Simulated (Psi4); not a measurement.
# C4H6O2 (methyl acrylate): M06-2X/6-31G(d) (spherical functions), part 2 of 2

Psi4 1.11. The steps go on from the part before.

### 3 The doublet cation

The input, c4h6o2.xyz:

```xyz
12
C4H6O2
C     -2.188400     1.173500     0.033200
C     -0.898000     1.068600     0.317400
C     -0.132300    -0.126500    -0.095900
O     -0.573100    -1.071600    -0.696400
O      1.147600    -0.025700     0.290700
C      1.973000    -1.129800    -0.060300
H     -2.692500     0.379400    -0.506600
H     -2.765600     2.041400     0.327700
H     -0.356100     1.838200     0.854600
H      1.998300    -1.261200    -1.143100
H      2.964900    -0.893300     0.318300
H      1.599100    -2.048400     0.394500
```

The input, run_ase.py:

```python
import numpy as np
from ase.calculators.psi4 import Psi4
from ase.io import read

mol = read('c4h6o2.xyz')
calc = Psi4(atoms=mol, method='m06-2x', basis='6-31G*', memory='1600MB', num_threads=1, charge=1, multiplicity=2, label='psi4-calc', reference='uks')
calc.psi4.set_options({'puream': True, 'e_convergence': 1e-09, 'd_convergence': 1e-08, 'scf_type': 'pk', 'dft_radial_points': 99, 'dft_spherical_points': 590, 'maxiter': 200})
mol.calc = calc

forces = mol.get_forces()
print(f'energy: {mol.get_potential_energy():.6f} eV')
print('forces / eV A^-1')
print(np.round(forces, 5))
```

Started as:

```sh
$ python run_ase.py
```

psi4-calc.dat:

```text
gradient() will perform analytic gradient computation.

   => Loading Basis Set <=

    Name: 6-31G*
    Role: ORBITAL
    Keyword: BASIS

         ---------------------------------------------------------
                                   SCF
                              UKS Reference
                        1 Threads,   1525 MiB Core
         ---------------------------------------------------------

  ==> Geometry <==

    Molecular point group: c1
    Full point group: C1

    Geometry (in Angstrom), charge = 1, multiplicity = 2:

       Center              X                  Y                   Z               Mass
    ------------   -----------------  -----------------  -----------------  -----------------
         C           -2.130222931106     1.239344873147     0.078634250608    12.000000000000
         C           -0.839822931106     1.134444873147     0.362834250608    12.000000000000
         C           -0.074122931106    -0.060655126853    -0.050465749392    12.000000000000
         O           -0.514922931106    -1.005755126853    -0.650965749392    15.994914619570
         O            1.205777068894     0.040144873147     0.336134250608    15.994914619570
         C            2.031177068894    -1.063955126853    -0.014865749392    12.000000000000
         H           -2.634322931106     0.445244873147    -0.461165749392     1.007825032230
         H           -2.707422931106     2.107244873147     0.373134250608     1.007825032230
         H           -0.297922931106     1.904044873147     0.900034250608     1.007825032230
         H            2.056477068894    -1.195355126853    -1.097665749392     1.007825032230
         H            3.023077068894    -0.827455126853     0.363734250608     1.007825032230
         H            1.657277068894    -1.982555126853     0.439934250608     1.007825032230

  Running in c1 symmetry.

  Rotational constants: A =      0.34750  B =      0.07845  C =      0.06478 [cm^-1]
  Rotational constants: A =  10417.73424  B =   2351.83510  C =   1942.04261 [MHz]
  Nuclear repulsion =  228.790797060574903

  Charge       = 1
  Multiplicity = 2
  Electrons    = 45
  Nalpha       = 23
  Nbeta        = 22

  ==> Algorithm <==

  SCF Algorithm Type is PK.
  DIIS enabled.
  MOM disabled.
  Fractional occupation disabled.
  Guess Type is SAD.
  Energy threshold   = 1.00e-09
  Density threshold  = 1.00e-08
  Integral threshold = 1.00e-12

  ==> Primary Basis <==

  Basis Set: 6-31G*
    Blend: 6-31G*
    Number of shells: 48
    Number of basis functions: 96
    Number of Cartesian functions: 102
    Spherical Harmonics?: true
    Max angular momentum: 2

  ==> DFT Potential <==

   => LibXC <=

    Version 7.1.2

   => Composite Functional: M06-2X <=

    Deriv               =              1
    GGA                 =           TRUE
    Meta                =           TRUE

    Exchange Hybrid     =           TRUE
    MP2 Hybrid          =          FALSE

   => Exchange Functionals <=

    1.0000   XC_HYB_MGGA_X_M06_2X

   => Exact (HF) Exchange <=

    0.5400               HF

   => Correlation Functionals <=

    1.0000   XC_MGGA_C_M06_2X

   => LibXC Density Thresholds  <==

    XC_MGGA_C_M06_2X:  1.00E-12
    XC_HYB_MGGA_X_M06_2X:  1.00E-15

   => Molecular Quadrature <=

    Radial Scheme          =       TREUTLER
    Pruning Scheme         =           NONE
    Nuclear Scheme         =       TREUTLER

    Blocking Scheme        =         OCTREE
    BS radius alpha        =              1
    Pruning alpha          =              1
    Radial Points          =             99
    Spherical Points       =            590
    Total Points           =         654551
    Total Blocks           =           4673
    Max Points             =            256
    Max Functions          =             93
    Weights Tolerance      =       1.00E-15

  ==> Integral Setup <==

  Using in-core PK algorithm.
   Calculation information:
      Number of atoms:                  12
      Number of AO shells:              48
      Number of primitives:            114
      Number of atomic orbitals:       102
      Number of basis functions:        96

      Integral cutoff                 1.00e-12
      Number of threads:                 1

  Performing in-core PK
  Using 21682992 doubles for integral storage.
  We computed 604286 shell quartets total.
  Whereas there are 692076 unique shell quartets.

  ==> DiskJK: Disk-Based J/K Matrices <==

    J tasked:                  Yes
    K tasked:                  Yes
    wK tasked:                  No
    Memory [MiB]:              648
    Schwarz Cutoff:          1E-12

  Cached 12.5% of DFT collocation blocks in 0.436 [GiB].

  Minimum eigenvalue in the overlap matrix is 3.1105932936E-03.
  Reciprocal condition number of the overlap matrix is 6.5773187505E-04.
    Using symmetric orthogonalization.

  ==> Pre-Iterations <==

  SCF Guess: Superposition of Atomic Densities via on-the-fly atomic UHF (no occupation information).

   -------------------------
    Irrep   Nso     Nmo
   -------------------------
     A         96      96
   -------------------------
    Total      96      96
   -------------------------

  ==> Iterations <==

                        Total Energy        Delta E     RMS |[F,P]|

   @UKS iter SAD:  -305.57019694397763   -3.05570e+02   0.00000e+00
   @UKS iter   1:  -305.75897709810670   -1.88780e-01   6.29620e-03 DIIS/ADIIS
   @UKS iter   2:  -305.51762766824027    2.41349e-01   1.07133e-02 DIIS/ADIIS
   @UKS iter   3:  -305.92335318881931   -4.05726e-01   1.53852e-03 DIIS/ADIIS
   @UKS iter   4:  -305.93301600074051   -9.66281e-03   7.83525e-04 DIIS/ADIIS
   @UKS iter   5:  -305.93578271136533   -2.76671e-03   3.23163e-04 DIIS/ADIIS
   @UKS iter   6:  -305.93696751940269   -1.18481e-03   3.15392e-04 DIIS/ADIIS
   @UKS iter   7:  -305.93786527036480   -8.97751e-04   2.41664e-04 DIIS/ADIIS
   @UKS iter   8:  -305.93908139746839   -1.21613e-03   1.97418e-04 DIIS/ADIIS
   @UKS iter   9:  -305.93986493122856   -7.83534e-04   1.52859e-04 DIIS/ADIIS
   @UKS iter  10:  -305.94068747714851   -8.22546e-04   1.28285e-04 DIIS/ADIIS
   @UKS iter  11:  -305.94127759172454   -5.90115e-04   8.57266e-05 DIIS
   @UKS iter  12:  -305.94214898933535   -8.71398e-04   5.06715e-05 DIIS
   @UKS iter  13:  -305.94236266342574   -2.13674e-04   7.46738e-05 DIIS
   @UKS iter  14:  -305.94207812452350    2.84539e-04   2.82101e-04 DIIS/ADIIS
   @UKS iter  15:  -305.94249225541085   -4.14131e-04   1.03756e-05 DIIS
   @UKS iter  16:  -305.94249855999794   -6.30459e-06   2.03559e-05 DIIS
   @UKS iter  17:  -305.94250569702047   -7.13702e-06   6.24261e-06 DIIS
   @UKS iter  18:  -305.94250544103676    2.55984e-07   9.17859e-06 DIIS
   @UKS iter  19:  -305.94250601513522   -5.74098e-07   1.56613e-06 DIIS
   @UKS iter  20:  -305.94250605261294   -3.74777e-08   3.22412e-07 DIIS
   @UKS iter  21:  -305.94250605331894   -7.05995e-10   3.60585e-07 DIIS
   @UKS iter  22:  -305.94250605405443   -7.35497e-10   1.02560e-07 DIIS
   @UKS iter  23:  -305.94250605413112   -7.66818e-11   1.29146e-08 DIIS
   @UKS iter  24:  -305.94250605413373   -2.61480e-12   7.29208e-09 DIIS
  Energy and wave function converged.

  ==> Post-Iterations <==

   Electrons on quadrature grid:
      Nalpha   =   22.9999998122 ; deviation = -1.878e-07
      Nbeta    =   21.9999998257 ; deviation = -1.743e-07
      Ntotal   =   44.9999996379 ; deviation = -3.621e-07

   @Spin Contamination Metric:   1.435059346E-02
   @S^2 Expected:                7.500000000E-01
   @S^2 Observed:                7.643505935E-01
   @S   Expected:                5.000000000E-01
   @S   Observed:                5.000000000E-01

    Orbital Energies [Eh]
    ---------------------

    Alpha Occupied:

       1A    -19.877217     2A    -19.864609     3A    -10.900140
       4A    -10.879554     5A    -10.875272     6A    -10.743521
       7A     -1.444689     8A     -1.353976     9A     -1.206215
      10A     -1.034218    11A     -0.945233    12A     -0.875093
      13A     -0.829172    14A     -0.801453    15A     -0.767114
      16A     -0.759839    17A     -0.724263    18A     -0.679862
      19A     -0.672094    20A     -0.639302    21A     -0.604165
      22A     -0.576864    23A     -0.555507

    Alpha Virtual:

      24A     -0.281399    25A     -0.104857    26A     -0.064279
      27A     -0.038909    28A     -0.004783    29A      0.029030
      30A      0.037326    31A      0.071758    32A      0.083473
      33A      0.111801    34A      0.124465    35A      0.165039
      36A      0.179795    37A      0.300187    38A      0.308026
      39A      0.394370    40A      0.403184    41A      0.415821
      42A      0.425811    43A      0.439490    44A      0.455531
      45A      0.493409    46A      0.534458    47A      0.596740
      48A      0.636368    49A      0.652014    50A      0.684597
      51A      0.720026    52A      0.751596    53A      0.766020
      54A      0.774957    55A      0.831362    56A      0.853834
      57A      0.872042    58A      0.906399    59A      0.911520
      60A      0.951829    61A      0.989131    62A      1.066390
      63A      1.104368    64A      1.119367    65A      1.181084
      66A      1.214026    67A      1.266049    68A      1.370296
      69A      1.423849    70A      1.490960    71A      1.551655
      72A      1.592514    73A      1.635624    74A      1.665847
      75A      1.702077    76A      1.768859    77A      1.815978
      78A      1.827803    79A      1.872664    80A      1.930294
      81A      1.951968    82A      2.003409    83A      2.006959
      84A      2.059328    85A      2.162198    86A      2.190107
      87A      2.202228    88A      2.299425    89A      2.330025
      90A      2.414226    91A      2.522558    92A      2.538643
      93A      2.643193    94A      2.802104    95A      2.954429
      96A      2.994898

    Beta Occupied:

       1A    -19.878198     2A    -19.860935     3A    -10.900842
       4A    -10.877458     5A    -10.873028     6A    -10.743483
       7A     -1.440793     8A     -1.349280     9A     -1.172628
      10A     -1.027731    11A     -0.936877    12A     -0.865145
      13A     -0.826293    14A     -0.795536    15A     -0.754394
      16A     -0.753883    17A     -0.720916    18A     -0.670682
      19A     -0.646258    20A     -0.602625    21A     -0.571170
      22A     -0.549533

    Beta Virtual:

      23A     -0.421977    24A     -0.222522    25A     -0.078460
      26A     -0.054930    27A     -0.028800    28A      0.002049
      29A      0.032345    30A      0.038848    31A      0.072537
      32A      0.083361    33A      0.118132    34A      0.132007
      35A      0.166328    36A      0.181361    37A      0.309747
      38A      0.320736    39A      0.400878    40A      0.405134
      41A      0.417720    42A      0.435002    43A      0.444634
      44A      0.472985    45A      0.492379    46A      0.540319
      47A      0.599817    48A      0.641658    49A      0.671937
      50A      0.699639    51A      0.738560    52A      0.760240
      53A      0.767359    54A      0.776469    55A      0.833003
      56A      0.862395    57A      0.874900    58A      0.907379
      59A      0.915814    60A      0.958135    61A      0.993038
      62A      1.072692    63A      1.122115    64A      1.129992
      65A      1.204711    66A      1.215133    67A      1.279904
      68A      1.382220    69A      1.448343    70A      1.502055
      71A      1.560424    72A      1.596979    73A      1.649387
      74A      1.677956    75A      1.746227    76A      1.785302
      77A      1.830370    78A      1.850436    79A      1.889540
      80A      1.954390    81A      1.969607    82A      2.005419
      83A      2.022204    84A      2.097458    85A      2.181806
      86A      2.190669    87A      2.217085    88A      2.303777
      89A      2.358708    90A      2.461536    91A      2.539227
      92A      2.542123    93A      2.653683    94A      2.805312
      95A      2.968205    96A      3.002732

    Final Occupation by Irrep:
              A
    DOCC [    22 ]
    SOCC [     1 ]
    NA   [    23 ]
    NB   [    22 ]

  @UKS Final Energy:  -305.94250605413373

   => Energetics <=

    Nuclear Repulsion Energy =            228.7907970605749028
    One-Electron Energy =                -858.8505981609404216
    Two-Electron Energy =                 343.7066175527054952
    DFT Exchange-Correlation Energy =     -19.5893225064736711
    Empirical Dispersion Energy =           0.0000000000000000
    VV10 Nonlocal Energy =                  0.0000000000000000
    Total Energy =                       -305.9425060541337302

  UHF NO Occupations:
  HONO-2 :   21  A 1.9996366
  HONO-1 :   22  A 1.9940623
  HONO-0 :   23  A 1.0000000
  LUNO+0 :   24  A 0.0059377
  LUNO+1 :   25  A 0.0003634
  LUNO+2 :   26  A 0.0002686
  LUNO+3 :   27  A 0.0002605

Computation Completed

Properties will be evaluated at   0.000000,   0.000000,   0.000000 [a0]

Properties computed using the SCF density matrix

 Multipole Moments:

 ------------------------------------------------------------------------------------
     Multipole            Electronic (a.u.)      Nuclear  (a.u.)        Total (a.u.)
 ------------------------------------------------------------------------------------

 L = 1.  Multiply by 2.5417464519 to convert [e a0] to [Debye]
 Dipole X            :         -2.6663209            1.0318758           -1.6344451
 Dipole Y            :          1.3684988            0.4183176            1.7868164
 Dipole Z            :          0.0054325            0.4841016            0.4895341
 Magnitude           :                                                    2.4705804

 ------------------------------------------------------------------------------------

	total time  =        129 seconds =       2.15 minutes

         ------------------------------------------------------------
                                   SCF GRAD
         ------------------------------------------------------------

  ==> Geometry <==

    Molecular point group: c1
    Full point group: C1

    Geometry (in Angstrom), charge = 1, multiplicity = 2:

       Center              X                  Y                   Z               Mass
    ------------   -----------------  -----------------  -----------------  -----------------
         C           -2.130222931106     1.239344873147     0.078634250608    12.000000000000
         C           -0.839822931106     1.134444873147     0.362834250608    12.000000000000
         C           -0.074122931106    -0.060655126853    -0.050465749392    12.000000000000
         O           -0.514922931106    -1.005755126853    -0.650965749392    15.994914619570
         O            1.205777068894     0.040144873147     0.336134250608    15.994914619570
         C            2.031177068894    -1.063955126853    -0.014865749392    12.000000000000
         H           -2.634322931106     0.445244873147    -0.461165749392     1.007825032230
         H           -2.707422931106     2.107244873147     0.373134250608     1.007825032230
         H           -0.297922931106     1.904044873147     0.900034250608     1.007825032230
         H            2.056477068894    -1.195355126853    -1.097665749392     1.007825032230
         H            3.023077068894    -0.827455126853     0.363734250608     1.007825032230
         H            1.657277068894    -1.982555126853     0.439934250608     1.007825032230

  Nuclear repulsion =  228.790797060574903

  ==> Basis Set <==

  Basis Set: 6-31G*
    Blend: 6-31G*
    Number of shells: 48
    Number of basis functions: 96
    Number of Cartesian functions: 102
    Spherical Harmonics?: true
    Max angular momentum: 2

  ==> DirectJKGrad: Integral-Direct SCF Gradients <==

    Gradient:                    1
    J tasked:                  Yes
    K tasked:                  Yes
    wK tasked:                  No
    Integrals threads:           1
    Schwarz Cutoff:          1E-12

  ==> DFT Potential <==

   => LibXC <=

    Version 7.1.2

   => Composite Functional: M06-2X <=

    Deriv               =              1
    GGA                 =           TRUE
    Meta                =           TRUE

    Exchange Hybrid     =           TRUE
    MP2 Hybrid          =          FALSE

   => Exchange Functionals <=

    1.0000   XC_HYB_MGGA_X_M06_2X

   => Exact (HF) Exchange <=

    0.5400               HF

   => Correlation Functionals <=

    1.0000   XC_MGGA_C_M06_2X

   => LibXC Density Thresholds  <==

    XC_MGGA_C_M06_2X:  1.00E-12
    XC_HYB_MGGA_X_M06_2X:  1.00E-15

   => Molecular Quadrature <=

    Radial Scheme          =       TREUTLER
    Pruning Scheme         =           NONE
    Nuclear Scheme         =       TREUTLER

    Blocking Scheme        =         OCTREE
    BS radius alpha        =              1
    Pruning alpha          =              1
    Radial Points          =             99
    Spherical Points       =            590
    Total Points           =         654551
    Total Blocks           =           4673
    Max Points             =            256
    Max Functions          =             93
    Weights Tolerance      =       1.00E-15

  -Total Gradient:
     Atom            X                  Y                   Z
    ------   -----------------  -----------------  -----------------
       1        0.090058200818    -0.005903873929     0.020545704312
       2       -0.086663121902     0.006655150928    -0.019260612926
       3       -0.052263481654     0.003397591768    -0.011892417295
       4        0.024942822683     0.003497506050     0.008287823603
       5        0.030112126336    -0.014235060884     0.000579185236
       6       -0.011662981480     0.010615816266     0.002384343587
       7        0.001877342233     0.003321739769     0.002192072594
       8        0.002137692902    -0.002196755113    -0.000547324130
       9       -0.002026324936    -0.002613461700    -0.001915917718
      10        0.000961684975    -0.001518314171     0.001202906457
      11        0.000920334170    -0.000869443503    -0.000214174009
      12        0.001629841311    -0.000213080106    -0.001385940501

	total time  =         11 seconds =       0.18 minutes
```

Standard output:

```text
energy: -8325.119634 eV
forces / eV A^-1
[[-4.63098  0.30359 -1.0565 ]
 [ 4.4564  -0.34222  0.99042]
 [ 2.6875  -0.17471  0.61153]
 [-1.28261 -0.17985 -0.42618]
 [-1.54843  0.732   -0.02978]
 [ 0.59973 -0.54589 -0.12261]
 [-0.09654 -0.17081 -0.11272]
 [-0.10992  0.11296  0.02814]
 [ 0.1042   0.13439  0.09852]
 [-0.04945  0.07807 -0.06186]
 [-0.04733  0.04471  0.01101]
 [-0.08381  0.01096  0.07127]]
```

It took 2.4 min on 1 thread of Intel Xeon Platinum 8488C (Sapphire Rapids), shared host; peak memory 0.89 GiB.

### 4 What came out

The summary covers parts 1 to 2.

Level: M06-2X/6-31G* (spherical functions).

| quantity | value |
| --- | --- |
| singlet C4H6O2: total energy | -306.32796 Eh |
| singlet C4H6O2: dipole moment | 1.46 D |
| singlet C4H6O2: HOMO energy | -9.29 eV |
| singlet C4H6O2: LUMO energy | 0.00 eV |
| singlet C4H6O2: HOMO–LUMO gap | 9.29 eV |
| singlet C4H6O2: largest force on an atom | 0.429 eV/Å |
| doublet cation: total energy | -305.94251 Eh |
| doublet cation: HOMO energy (highest over α and β) | -14.95 eV |
| doublet cation: LUMO energy (lowest over α and β) | -11.48 eV |
| doublet cation: ⟨S²⟩ | 0.764 |
| doublet cation: largest force on an atom | 4.760 eV/Å |
| vertical ionisation energy (to the doublet cation) | 10.489 eV |

Removing an electron at fixed nuclei costs 10.49 eV (1012 kJ/mol). The largest force (singlet C4H6O2) is 0.43 eV/Å: the shape isn't a stationary point for this species at this level. The negative HOMO energy of the first species, 9.29 eV, lies 1.20 eV below that difference.
